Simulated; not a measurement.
Relaxed structures of C3H4N (charge -1), closed shell (PBE0-D4/def2-TZVPD; forces vanish, vibrations not checked; lower isomers may exist, and structures with a doubtful reference or unclear bonds are left out; Å). Basis: def2-TZVPPD; cores frozen in the correlated methods.

(1) Rank them by CCSD(T) energy, lowest first, and give each one's height above the lowest. Links in brackets join atoms within 1.22 times the sum of their covalent radii (1.1 for two metals). (An estimate is asked for; the value comes from the calculation.)
A.
C₃H₄N ([CH][C][NH][CH2]), total charge -1
```
8
angstrom
C -0.9639 1.7230 -0.3684
C -0.2213 0.8340 0.0649
C 0.4885 -1.5548 0.1150
N 0.4433 -0.1492 0.5997
H -1.0238 2.4904 -1.1121
H 1.0344 0.0859 1.3804
H -0.5405 -1.9479 0.1914
H 0.7126 -1.5083 -0.9643
```
B.
C₃H₄N ([C][C][CH2][NH2]), total charge -1
```
8
angstrom
C -0.8789 1.7675 -0.7917
C -0.2926 0.9604 -0.0546
C 0.3806 -0.0397 0.7652
N 0.3577 -1.4225 0.2241
H -0.0556 -0.0956 1.7732
H 1.4394 0.2128 0.9219
H -0.6226 -1.6354 0.0571
H 0.7368 -1.3549 -0.7171
```
C.
C₃H₄N ([CH][C][CH][NH2]), total charge -1
```
8
angstrom
C -1.1410 1.7174 -0.3138
C -0.2882 0.8522 0.0902
C 0.4853 -0.1247 0.5870
N 0.4549 -1.4974 0.1003
H -0.8796 2.3824 -1.1427
H 1.1546 0.0468 1.4263
H -0.4980 -1.8499 0.1344
H 0.7120 -1.5268 -0.8816
```

T1 diagnostic: at most 0.017.

Answers

(1) The calculation gives: B (0.000 eV), C (0.345 eV), A (1.520 eV). Heights count from the lowest.

For scale, one of the runs: CCSD(T)/def2-TZVPPD, 216 basis functions, launched by `dft run in.yaml --threads 2 --pin off --events-out ev --progress --plain --max-ram 4352MiB`. The run took 87 s on 2 CPU threads of an Arm Neoverse V2 (shared host), with 3.4 GiB of host memory at its peak.
